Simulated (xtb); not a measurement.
# GFN2-xTB run of C5H5Cl (SMILES C/C=C1C=C\1Cl), part 2 of 2

xtb 6.7.1.

### 3 The triplet

Contents of detailed.inp:

```
$chrg 0
$spin 2
$end
```

Contents of struc.xyz:

```xyz
11

C      0.540380    -1.060390     1.376400
C      0.655110     0.200630     0.572320
C     -0.107320     0.473170    -0.457790
C     -1.188340     0.147420    -1.397340
C     -0.552720     1.297180    -1.564160
Cl    -0.372170     2.710080    -2.444930
H      1.474800    -1.620320     1.338910
H     -0.258440    -1.687780     0.990520
H      0.332220    -0.829420     2.420780
H      1.416490     0.902800     0.880800
H     -1.940010    -0.533360    -1.715520
```

The run is started by

```sh
$ xtb struc.xyz -I detailed.inp --grad > run.log 2> xtb.err
```

Output:

```text
* xtb version 6.7.1
   ID    Z sym.   atoms
    1    6 C      1-5
    2   17 Cl     6
    3    1 H      7-11

           -------------------------------------------------
          |                Calculation Setup                |
           -------------------------------------------------

          program call               : xtb struc.xyz -I detailed.inp --grad
          coordinate file            : struc.xyz
          omp threads                :                     1

           -------------------------------------------------
          |                 G F N 2 - x T B                 |
           -------------------------------------------------

      * Hamiltonian:
        H0-scaling (s, p, d)           1.850000    2.230000    2.230000
        zeta-weighting                 0.500000
      * Dispersion:
        s8                             2.700000
        a1                             0.520000
        a2                             5.000000
        s9                             5.000000
      * Repulsion:
        kExp                           1.500000    1.000000
        rExp                           1.000000
      * Coulomb:
        alpha                          2.000000
        third order                    shell-resolved
        anisotropic                    true
        a3                             3.000000
        a5                             4.000000
        cn-shift                       1.200000
        cn-exp                         4.000000
        max-rad                        5.000000

          ...................................................
          :                      SETUP                      :
          :.................................................:
          :  # basis functions                  35          :
          :  # atomic orbitals                  34          :
          :  # shells                           18          :
          :  # electrons                        32          :
          :  max. iterations                   250          :
          :  Hamiltonian                  GFN2-xTB          :
          :  restarted?                      false          :
          :  GBSA solvation                  false          :
          :  PC potential                    false          :
          :  electronic temp.          300.0000000     K    :
          :  accuracy                    1.0000000          :
          :  -> integral cutoff          0.2500000E+02      :
          :  -> integral neglect         0.1000000E-07      :
          :  -> SCF convergence          0.1000000E-05 Eh   :
          :  -> wf. convergence          0.1000000E-03 e    :
          :  Broyden damping             0.4000000          :
          :  net charge                          0          :
          :  unpaired electrons                  2          :
          ...................................................

 iter      E             dE          RMSdq      gap      omega  full diag
   1    -17.7583937 -0.177584E+02  0.373E+00    1.36       0.0  T
   2    -17.6355592  0.122835E+00  0.346E+00    0.14       1.0  T
   3    -17.7394659 -0.103907E+00  0.275E+00    1.73       1.0  T
   4    -17.7831874 -0.437215E-01  0.137E+00    1.19       1.0  T
   5    -17.7926421 -0.945469E-02  0.840E-01    0.95       1.0  T
   6    -17.7944413 -0.179927E-02  0.620E-01    0.89       1.0  T
   7    -17.7969667 -0.252540E-02  0.219E-01    0.73       1.0  T
   8    -17.7972664 -0.299697E-03  0.238E-02    0.65       1.3  T
   9    -17.7972661  0.315424E-06  0.234E-02    0.65       1.3  T
  10    -17.7972681 -0.203282E-05  0.901E-03    0.65       3.3  T
  11    -17.7972682 -0.358454E-07  0.883E-03    0.65       3.4  T
  12    -17.7972678  0.351253E-06  0.116E-02    0.65       2.6  T
  13    -17.7972687 -0.858212E-06  0.139E-03    0.65      21.7  T
  14    -17.7972687 -0.450301E-08  0.830E-04    0.65      36.3  T
  15    -17.7972687 -0.318212E-08  0.197E-04    0.65     152.8  T

   *** convergence criteria satisfied after 15 iterations ***

         #    Occupation            Energy/Eh            Energy/eV
      -------------------------------------------------------------
         1        2.0000           -1.0541128             -28.6839
       ...           ...                  ...                  ...
        11        2.0000           -0.4738522             -12.8942
        12        2.0000           -0.4654961             -12.6668
        13        2.0000           -0.4326849             -11.7740
        14        2.0000           -0.4217940             -11.4776
        15        2.0000           -0.3973314             -10.8119
        16        1.0000           -0.3658097              -9.9542
        17        1.0000           -0.1991791              -5.4199 (HOMO)
        18        0.0000           -0.1752188              -4.7679 (LUMO)
        19                         -0.1309238              -3.5626
        20                         -0.0324405              -0.8828
        21                          0.0195348               0.5316
        22                          0.0195464               0.5319
       ...                                ...                  ...
        34                          0.8215567              22.3557
      -------------------------------------------------------------
                  HL-Gap            0.0239603 Eh            0.6520 eV
             Fermi-level           -0.2843848 Eh           -7.7385 eV

 transition dipole moment (au) for excitation:          16          17
     X       Y       Z
   0.5597   0.9027  -0.0677  total (au/Debye):    1.064   2.705
 dE (eV)             :    4.534
 oscillator strength :  0.17795E+00

 SCC (total)                   0 d,  0 h,  0 min,  0.008 sec
 SCC setup                      ...        0 min,  0.000 sec (  0.816%)
 Dispersion                     ...        0 min,  0.000 sec (  0.622%)
 classical contributions        ...        0 min,  0.000 sec (  0.194%)
 integral evaluation            ...        0 min,  0.001 sec ( 13.059%)
 iterations                     ...        0 min,  0.005 sec ( 56.610%)
 molecular gradient             ...        0 min,  0.002 sec ( 18.908%)
 printout                       ...        0 min,  0.001 sec (  9.691%)

         :::::::::::::::::::::::::::::::::::::::::::::::::::::
         ::                     SUMMARY                     ::
         :::::::::::::::::::::::::::::::::::::::::::::::::::::
         :: total energy             -17.532364040686 Eh    ::
         :: gradient norm              0.271645498219 Eh/a0 ::
         :: HOMO-LUMO gap              0.651993245523 eV    ::
         ::.................................................::
         :: SCC energy               -17.797267960620 Eh    ::
         :: -> isotropic ES            0.005186607105 Eh    ::
         :: -> anisotropic ES          0.000113937942 Eh    ::
         :: -> anisotropic XC          0.009040267151 Eh    ::
         :: -> dispersion             -0.006758425965 Eh    ::
         :: repulsion energy           0.264903919934 Eh    ::
         :: add. restraining           0.000000000000 Eh    ::
         :: total charge               0.000000000000 e     ::
         :::::::::::::::::::::::::::::::::::::::::::::::::::::

           -------------------------------------------------
          |                Property Printout                |
           -------------------------------------------------

    * Orbital Energies and Occupations

         #    Occupation            Energy/Eh            Energy/eV
      -------------------------------------------------------------
         1        2.0000           -1.0541128             -28.6839
       ...           ...                  ...                  ...
         5        2.0000           -0.5517266             -15.0132
         6        2.0000           -0.5432164             -14.7817
         7        2.0000           -0.5201440             -14.1538
         8        2.0000           -0.5093092             -13.8590
         9        2.0000           -0.5005166             -13.6198
        10        2.0000           -0.4815400             -13.1034
        11        2.0000           -0.4738522             -12.8942
        12        2.0000           -0.4654961             -12.6668
        13        2.0000           -0.4326849             -11.7740
        14        2.0000           -0.4217940             -11.4776
        15        2.0000           -0.3973314             -10.8119
        16        1.0000           -0.3658097              -9.9542
        17        1.0000           -0.1991791              -5.4199 (HOMO)
        18        0.0000           -0.1752188              -4.7679 (LUMO)
        19                         -0.1309238              -3.5626
        20                         -0.0324405              -0.8828
        21                          0.0195348               0.5316
        22                          0.0195464               0.5319
        23                          0.0219695               0.5978
        24                          0.0374176               1.0182
        25                          0.0748192               2.0359
        26                          0.1486786               4.0457
        27                          0.1613053               4.3893
        28                          0.1654490               4.5021
       ...                                ...                  ...
        34                          0.8215567              22.3557
      -------------------------------------------------------------
                  HL-Gap            0.0239603 Eh            0.6520 eV
             Fermi-level           -0.2843848 Eh           -7.7385 eV

     #   Z          covCN         q      C6AA      α(0)
     1   6 C        3.757    -0.109    22.639     6.784
     2   6 C        2.883    -0.009    28.243     8.713
     3   6 C        2.945     0.016    27.665     8.627
     4   6 C        2.891    -0.106    30.680     9.081
     5   6 C        2.852     0.041    27.065     8.527
     6  17 Cl       0.897    -0.122   102.937    15.522
     7   1 H        0.925     0.067     2.118     2.276
     8   1 H        0.925     0.060     2.195     2.317
     9   1 H        0.925     0.067     2.123     2.278
    10   1 H        0.926     0.052     2.292     2.367
    11   1 H        0.927     0.043     2.405     2.425

 Mol. C6AA /au·bohr⁶  :       1905.023135
 Mol. C8AA /au·bohr⁸  :      53605.576790
 Mol. α(0) /au        :         68.916612

Wiberg/Mayer (AO) data.
largest (>0.10) Wiberg bond orders for each atom

 ---------------------------------------------------------------------------
     #   Z sym  total        # sym  WBO       # sym  WBO       # sym  WBO
 ---------------------------------------------------------------------------
     1   6 C    3.988 --     2 C    1.057     8 H    0.985     9 H    0.951
                             7 H    0.950
     2   6 C    3.826 --     3 C    1.533     1 C    1.057    10 H    0.955
     3   6 C    3.927 --     2 C    1.533     5 C    1.176     4 C    1.095
     4   6 C    3.347 --     5 C    1.101     3 C    1.095    11 H    0.967
     5   6 C    3.532 --     3 C    1.176     6 Cl   1.106     4 C    1.101
     6  17 Cl   1.312 --     5 C    1.106
     7   1 H    0.990 --     1 C    0.950
     8   1 H    0.996 --     1 C    0.985
     9   1 H    0.991 --     1 C    0.951
    10   1 H    0.997 --     2 C    0.955
    11   1 H    0.998 --     4 C    0.967
 ---------------------------------------------------------------------------

Topologies differ in total number of bonds
Writing topology from bond orders to xtbtopo.mol

molecular dipole:
                 x           y           z       tot (Debye)
 q only:        0.336      -0.781       0.949
   full:        0.377      -0.635       0.875       2.910
molecular quadrupole (traceless):
                xx          xy          yy          xz          yz          zz
 q only:        2.277       0.707      -1.663       0.237       3.229      -0.614
  q+dip:        1.723       1.299      -1.521       1.959       1.882      -0.202
   full:        1.546       0.693      -1.200       0.606       2.075      -0.346

           -------------------------------------------------
          | TOTAL ENERGY              -17.532364040686 Eh   |
          | GRADIENT NORM               0.271645498219 Eh/α |
          | HOMO-LUMO GAP               0.651993245523 eV   |
           -------------------------------------------------

------------------------------------------------------------------------
------------------------------------------------------------------------
 total:
 * wall-time:     0 d,  0 h,  0 min,  0.014 sec
 *  cpu-time:     0 d,  0 h,  0 min,  0.014 sec
 * ratio c/w:     0.997 speedup
 SCF:
 * wall-time:     0 d,  0 h,  0 min,  0.008 sec
 *  cpu-time:     0 d,  0 h,  0 min,  0.008 sec
 * ratio c/w:     0.995 speedup
```

Standard error:

```text
normal termination of xtb
```

It took 0.029 s on 1 thread of Intel Xeon 6975P-C (Granite Rapids), shared host.

### 4 What came out

This closing draws on all 2 parts.

Level: GFN2-xTB.

```
                                        quantity          value
                           singlet: total energy   -17.67949 Eh
                          singlet: dipole moment         0.83 D
                            singlet: HOMO energy       -9.82 eV
                            singlet: LUMO energy       -6.49 eV
                          singlet: HOMO–LUMO gap        3.33 eV
                      singlet: dispersion energy  -17.88 kJ/mol
               singlet: largest force on an atom     0.026 eV/Å
         singlet: mean polarisability (D4 model)     69.1 bohr³
                           triplet: total energy   -17.53236 Eh
                          triplet: dipole moment         2.91 D
            triplet: HOMO energy (partly filled)       -5.42 eV
                            triplet: LUMO energy       -4.77 eV
                      triplet: dispersion energy  -17.74 kJ/mol
               triplet: largest force on an atom     9.075 eV/Å
         triplet: mean polarisability (D4 model)     68.9 bohr³
vertical energy of the triplet above the singlet       4.003 eV
```

What this shows: The method runs without spin polarisation, so open shells lack the exchange term that lowers high spin: such gaps come out too high and can have the wrong sign. At this shape the triplet lies 4.00 eV (386 kJ/mol) above the singlet. Mulliken charges (singlet) run from -0.11 on Cl6 to +0.11 on C5. Mulliken charges (triplet) run from -0.12 on Cl6 to +0.07 on H7.
